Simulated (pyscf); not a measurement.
# Insertion: `[PH2][PH2]` + `[SiH2]` [singlet] → `[SiH3][PH][PH2]`

Gas phase, singlet surface, charge 0. Bonds broken: P1–H3. Bonds formed: P1–Si7, H3–Si7. PySCF, gas phase, ωB97X-D3(BJ)/def2-SVP geometries. Correlated levels are frozen-core, on RHF or UHF. ΔMP2 is the change of the MP2 total energy from the triple- to the quadruple-zeta basis.

Transition state (Å):

```xyz
9

P     -0.2905     1.2239    -0.1998
P      1.4227    -0.1077    -0.5869
H     -1.2991    -0.1687     0.0072
H     -0.8988     1.0216    -1.4722
H      0.8256    -1.3474    -0.2069
H      2.0152     0.1107     0.6871
Si    -1.6639    -0.0959     1.5275
H     -0.3491     0.1061     2.2244
H     -2.4042     1.1948     1.7368
```

One imaginary mode, 624i cm⁻¹; descent along it reached the two sides named, in the forms told below.

```tsv
bond	change	reactant side (Å)	saddle	product side
P1–H3	breaks	1.511	1.732	3.1
P1–Si7	forms	2.8	2.571	2.240
H3–Si7	forms	1.764	1.565	1.484
```

Electronic energies relative to the separated reactants (kcal/mol):

```csv
level,barrier,reaction energy,reverse barrier
ωB97X-D3(BJ)/def2-TZVP,-9.5,-69.8,60.2
PBE/def2-TZVP,-16.7,-63.1,46.4
r²SCAN/def2-TZVP,-17.2,-67.9,50.7
B3LYP-D3(BJ)/def2-TZVP,-10.3,-62.4,52.1
PBE0-D3(BJ)/def2-TZVP,-15.3,-67.4,52.1
M06-2X/def2-TZVP,-8.5,-61.9,53.4
ωB97M-D3(BJ)/def2-TZVP,-6.3,-60.9,54.6
HF/def2-TZVP,14.0,-56.4,70.4
MP2/def2-QZVPP,-12.0,-67.7,55.7
CCSD/def2-TZVPP,-2.0,-59.4,57.4
CCSD(T)/def2-TZVPP,-6.5,-61.0,54.5
CCSD(T)/def2-TZVPP + ΔMP2(QZVPP),-7.7,-62.3,54.6
```

With CCSD(T)/def2-TZVPP + ΔMP2(QZVPP) energies and thermal terms (ideal gas, 1 atm, RRHO with modes under 100 cm⁻¹ raised to 100, one conformer, R ln 2 for chiral ones without a mode under 150 cm⁻¹), in kcal/mol:

```tsv
T (K)	ΔH‡	ΔG‡	ΔH	ΔG
298	-6.8	4.1	-59.5	-48.6
600	-6.6	15.2	-59.0	-37.7
900	-6.1	26.0	-58.1	-27.3
1200	-5.5	36.6	-57.0	-17.2
```

On the reactant side the descent ends in an adduct with a H–Si contact, 11.5 kcal/mol under the separated species and 1.9 kcal/mol under the saddle at ωB97X-D3(BJ)/def2-TZVP. At ωB97X-D3(BJ), B3LYP-D3(BJ), M06-2X, ωB97M-D3(BJ), MP2, CCSD, CCSD(T), CCSD(T) the saddle lies under the separated reactants, which points to a path from their complex (located at ωB97X-D3(BJ) alone). At PBE, r²SCAN, PBE0-D3(BJ) this geometry lies under the separated reactants too. All energies in the table are single points on geometries from ωB97X-D3(BJ)/def2-SVP; the other levels' own saddles were not sought and may lie elsewhere. What is counted as formed (H–Si) is already present as a longer contact in the reactant adduct; forming that adduct is a step of its own. One saddle was located; it need not be the lowest between these sides. The CCSD(T) − MP2 part came from the unnamed code, without density fitting, on the same reference.
